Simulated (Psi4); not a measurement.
# S2O (Disulfur monoxide) at CCSD(T)/jun-cc-pVDZ (sweep point 2)

What is the vertical ionisation energy of S2O (Disulfur monoxide) at CCSD(T)/jun-cc-pVDZ (sweep point 2)? 

The calculation is run with Psi4 1.11.

### Step 1. Starting point

The species is S2O (3 atoms), meant as a singlet with charge 0. SMILES: `O=S=S`. The coordinates come from a PBE0-D4/def2-TZVP relaxation.

Bond lengths: O1–S2 1.453 Å, S2–S3 1.880 Å. Angles: O1–S2–S3 117.8°.

### Step 2. A single-point energy at CCSD(T)/jun-cc-pVDZ (sweep point 2)

os2.in reads:

```
memory 1.6 GB

molecule system {
  0 1
  O      0.85345701     2.27526805     0.93195623
  S      0.99989189    -0.38835762     0.28145581
  S     -1.85333000    -1.88691043    -1.21341204
  units bohr
  symmetry c1
}

set globals {
  basis jun-cc-pVDZ
  puream true
  scf_type pk
  num_frozen_docc 11
}

e, wfn = energy("ccsd(t)", return_wfn=True)
```

Command:

```
$ psi4 os2.in os2.out -n 1
```

os2.out:

```text
[...]
  Running in c1 symmetry.
[...]
  Nuclear repulsion =  142.341724245657048
[...]
  Multiplicity = 1
[...]
  Nalpha       = 20
  Nbeta        = 20
[...]
    Number of basis functions: 62
[...]
   @RHF iter   1:  -869.75290532378983   -5.12155e-02   7.67448e-03 ADIIS/DIIS
[...]
   @RHF iter  14:  -869.85854058537541   -1.59162e-12   2.40182e-09 DIIS
[...]
    Orbital Energies [Eh]
    ---------------------
    Doubly Occupied:
       1A    -92.163734     2A    -92.001218     3A    -20.621873
       4A     -9.152182     5A     -9.005876     6A     -6.833828
       7A     -6.831797     8A     -6.830168     9A     -6.687306
      10A     -6.684836    11A     -6.682812    12A     -1.451230
      13A     -1.097964    14A     -0.823420    15A     -0.647779
      16A     -0.640775    17A     -0.618705    18A     -0.461718
      19A     -0.420992    20A     -0.408191
[...]
  @RHF Final Energy:  -869.85854058537541
   => Energetics <=
    Nuclear Repulsion Energy =            142.3417242456570477
    One-Electron Energy =               -1484.2677195431569999
    Two-Electron Energy =                 472.0674547121244018
    Total Energy =                       -869.8585405853755219
[...]
 Multipole Moments:
 ------------------------------------------------------------------------------------
     Multipole            Electronic (a.u.)      Nuclear  (a.u.)        Total (a.u.)
 ------------------------------------------------------------------------------------
 L = 1.  Multiply by 2.5417464519 to convert [e a0] to [Debye]
 Dipole X            :          0.2489851           -0.0060304            0.2429548
 Dipole Y            :         -0.7475096           -0.0124971           -0.7600067
 Dipole Z            :         -0.0000000            0.0000000           -0.0000000
 Magnitude           :                                                    0.7978955
[...]
      * MP2 total energy                      = -870.331001571645743
[...]
      * CCSD total energy                     = -870.338057745257743
[...]
      * CCSD(T) total energy                  = -870.361254813803612
[...]
```

Run time: 18 s. Hardware: 1 thread of Intel Xeon at 2.70GHz, shared host; peak memory 0.32 GiB.

### Step 3. The doublet cation, same level

calc.in reads:

```
memory 1600 mb

molecule mol {
  1 2
  O      0.85345701     2.27526805     0.93195623
  S      0.99989189    -0.38835762     0.28145581
  S     -1.85333000    -1.88691043    -1.21341204
  units au
  symmetry c1
}

set basis jun-cc-pVDZ
set reference uhf
set puream true
set scf_type pk
set num_frozen_docc 11
set maxiter 100

E, wfn = energy('ccsd(t)', return_wfn=True)
```

Command:

```
$ psi4 calc.in calc.out -n 1
```

calc.out:

```text
[...]
  Running in c1 symmetry.
[...]
  Nuclear repulsion =  142.341724245657048
[...]
  Multiplicity = 2
[...]
  Nalpha       = 20
  Nbeta        = 19
[...]
    Number of basis functions: 62
[...]
   @UHF iter   1:  -869.31787017530394    3.83820e-01   8.51723e-03 DIIS/ADIIS
[...]
   @UHF iter  28:  -869.50453733523818    2.27374e-13   9.87004e-09 DIIS
[...]
   @S^2 Observed:                7.768496625E-01
[...]
    Orbital Energies [Eh]
    ---------------------
    Alpha Occupied:
       1A    -92.431825     2A    -92.329956     3A    -20.910198
       4A     -9.422429     5A     -9.333403     6A     -7.103330
       7A     -7.100162     8A     -7.099546     9A     -7.027620
      10A     -7.010103    11A     -7.006546    12A     -1.726796
      13A     -1.413465    14A     -1.111328    15A     -0.925047
      16A     -0.919981    17A     -0.878694    18A     -0.770850
      19A     -0.726525    20A     -0.716752
    Alpha Virtual:
      21A     -0.285855    22A     -0.123275    23A     -0.101321
      24A     -0.084546    25A     -0.059745    26A     -0.058623
[...]
  @UHF Final Energy:  -869.50453733523818
   => Energetics <=
    Nuclear Repulsion Energy =            142.3417242456570477
    One-Electron Energy =               -1472.8276613178650223
    Two-Electron Energy =                 460.9813997369696494
    Total Energy =                       -869.5045373352381830
  UHF NO Occupations:
  HONO-2 :   18  A 1.9954924
  HONO-1 :   19  A 1.9931711
[...]
 Multipole Moments:
 ------------------------------------------------------------------------------------
     Multipole            Electronic (a.u.)      Nuclear  (a.u.)        Total (a.u.)
 ------------------------------------------------------------------------------------
 L = 1.  Multiply by 2.5417464519 to convert [e a0] to [Debye]
 Dipole X            :         -0.3066887           -0.0060304           -0.3127191
 Dipole Y            :         -1.1055099           -0.0124971           -1.1180069
 Dipole Z            :         -0.0000000            0.0000000           -0.0000000
 Magnitude           :                                                    1.1609189
[...]
      * MP2 total energy                      = -869.945290637265316
[...]
      * CCSD total energy                     = -869.962844153939272
[...]
      * CCSD(T) total energy                     = -869.985553502127004
[...]
```

Run time: 29 s. Hardware: 1 thread of Intel Xeon at 2.70GHz, shared host; peak memory 0.32 GiB.

### Step 4. Outcome

Level: CCSD(T)/jun-cc-pVDZ (sweep point 2), 11 core orbitals frozen.

| quantity | value |
| --- | --- |
| singlet S2O: total energy | -870.36125 Eh |
| singlet S2O: HOMO energy (Hartree–Fock orbitals) | -11.11 eV |
| singlet S2O: LUMO energy (Hartree–Fock orbitals) | -0.96 eV |
| singlet S2O: HOMO–LUMO gap (Hartree–Fock orbitals) | 10.15 eV |
| singlet S2O: correlation energy (11 core orbitals frozen) | -502.7 mEh |
| singlet S2O: (T) correction | -23.20 mEh |
| singlet S2O: T1 diagnostic | 0.023 |
| doublet cation: total energy | -869.98555 Eh |
| doublet cation: HOMO energy (Hartree–Fock orbitals) (highest over α and β) | -18.61 eV |
| doublet cation: LUMO energy (Hartree–Fock orbitals) (lowest over α and β) | -8.32 eV |
| doublet cation: correlation energy (11 core orbitals frozen) | -481.0 mEh |
| doublet cation: (T) correction | -22.71 mEh |
| doublet cation: ⟨S²⟩ of the reference determinant | 0.777 |
| doublet cation: T1 diagnostic | 0.053 |
| vertical ionisation energy (to the doublet cation) | 10.223 eV |

What this shows: The vertical ionisation energy comes to 10.22 eV (986 kJ/mol). The T1 diagnostic (singlet S2O) of 0.023 is above the customary mark for such species, so a single reference may not serve. The triples (singlet S2O) make up 4.6 % of the correlation energy. The T1 diagnostic (doublet cation) of 0.053 is above the customary mark for such species, so a single reference may not serve. The triples (doublet cation) make up 4.7 % of the correlation energy.
